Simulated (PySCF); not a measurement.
Job for PySCF: R-HF/3-21G on H2, a point of a bond scan (R = 1.116 Å).

```python
from pyscf import gto, scf, dft, mp
from pyscf.data.elements import chemcore

mol = gto.M(
    atom='''
    H    -0.00000000   -0.00000000   -0.37197904
    H     0.00000000    0.00000000    0.74395808
    ''',
    basis='3-21g',
    charge=0, spin=0, verbose=3, max_memory=1800)
mf = scf.RHF(mol)
mf.conv_tol = 1e-8
mf.max_cycle = 100
mf.kernel()
if not mf.converged:
    mf = mf.newton().run(mf.mo_coeff, mf.mo_occ)
```

The log:

```
converged SCF energy = -1.0688567392459
```

The run converged.

Cost: about 0.05 core-seconds (a rough figure).
